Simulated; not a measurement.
Species: silicon atom, Si (charge 0, triplet).

Basis-set convergence of Hartree-Fock and CCSD(T) correlation energies (hartree) with the program. Valence correlation only, unless marked. UHF or UKS for open shells. No spin-orbit coupling. Non-relativistic.

```csv
basis,functions,E(HF),"E(corr, CCSD(T))"
cc-pV(D+d)Z,23,-288.85023,-0.06620
cc-pV(T+d)Z,39,-288.85649,-0.07695
cc-pV(Q+d)Z,64,-288.85845,-0.07936
cc-pV(5+d)Z,100,-288.85883,-0.08027
```

Extrapolating the two largest sets (X = 4 and 5) as X^-3: E(corr) = (125·(-0.08027) - 64·(-0.07936))/61 = -0.0812 Eh, an estimate of the basis-set limit. The largest set recovers 98.8 % of it, the smallest 81.5 %.
